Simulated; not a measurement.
System: antifluorite Na2Se. Method: r²SCAN (plane waves, PAW).

Output (set-up and result lines):

```
Crystal: 3 atoms, lattice volume = 73.329 Å³
Basis set: ecut = 560 eV, 2229 PW (Γ), exchange–correlation on 120×120×120 points (27 copies of the dense FFT grid, shifted against one another)
Bands: 21, of which v1, the nominal top of the filled ones, is band 17 counted from 1 (16 counted from 0)
Symmetry: 48 space group operations
Space group: Fm-3m (ITA 225), of the structure as read, at distance tolerance 4.2e-5 Å
k-points: 29 of 512
Functional: x = r2scan, c = r2scan; τ floored in thin density (d = 2e-4 eV/Å³)
SCF iter   1: F=—  HF=-8459.116075 eV  |F-HF|=—  |Δ(HF+E_count)|=         —  Δρ=6.91e-3  dr2=1.81e-2  dr2_τ=5.82e-3
SCF iter   2: F=—  HF=-8459.127121 eV  |F-HF|=—  |Δ(HF+E_count)|=   1.10e-2  Δρ=1.56e-3  dr2=8.78e-4  dr2_τ=4.34e-4
  ...
SCF iter   6: F=—  HF=-8459.127635 eV  |F-HF|=—  |Δ(HF+E_count)|=   7.00e-7  Δρ=4.28e-6  dr2=3.98e-9  dr2_τ=2.30e-9
SCF iter   7: F=-8459.127635 eV  HF=-8459.127635 eV  |F-HF|=1.82e-12  |Δ(HF+E_count)|=   1.06e-8  Δρ=1.78e-7  dr2=1.04e-11  dr2_τ=4.29e-13
SCF 1 converged in 7 iterations: F = -8459.127635 eV  dr2 = 1.04e-11
SCF converged after 7 iterations
Free energy (F): -8459.127635 eV
Internal energy: -8459.127635 eV  (E = F + TS)
E sigma→0 (E₀):  -8459.127635 eV
Fermi energy:    4.331664 eV
--- Forces (eV/Å), atoms counted from 1 ---
  atom   1  Na    -0.00000000    -0.00000000    -0.00000000
  atom   2  Na    -0.00000000    -0.00000000    -0.00000000
  atom   3  Se    -0.00000000    -0.00000000    -0.00000000
--- Stress (GPa, compression-positive) ---
        1.855811      -0.000000      -0.000000
       -0.000000       1.855811       0.000000
        0.000000      -0.000000       1.855811
  P = ⅓ Tr σ = 1.8558 GPa (18.558 kbar)
```

Question: Write an input file that could have produced this run (the log leaves some choices open).

Answer: Several could match; the one computed here: 
Input:
```yaml
crystal:
  lattice:
    - [0.0, 3.3221130761, 3.3221130761]
    - [3.3221130761, 0.0, 3.3221130761]
    - [3.3221130761, 3.3221130761, 0.0]
  atoms:
    - { symbol: Na, position: [0.25, 0.25, 0.25] }
    - { symbol: Na, position: [0.75, 0.75, 0.75] }
    - { symbol: Se, position: [0.0, 0.0, 0.0] }
basis:
  ecutwfc: 560
  ecutrho_ratio: 4
  xc_grid: 3
kpoints:
  mp_grid: { grid: [8, 8, 8] }
hamiltonian:
  xc: r2scan
  dispersion: none
  pseudopotentials: { kind: paw }
scf:
  occupations: { method: fermi_dirac, width: 0.01 }
  convergence: { dr2_threshold: 0.0000000003 }
output:
  forces: true
  stress: true
  eigenvalues: true
```

The cell is one volume of an energy–volume scan, off the minimum.

The PAW data were made under PBE.

Note: the volume lies 7 % below that of the published cell.

The program is a quantum-chemistry and plane-wave code.
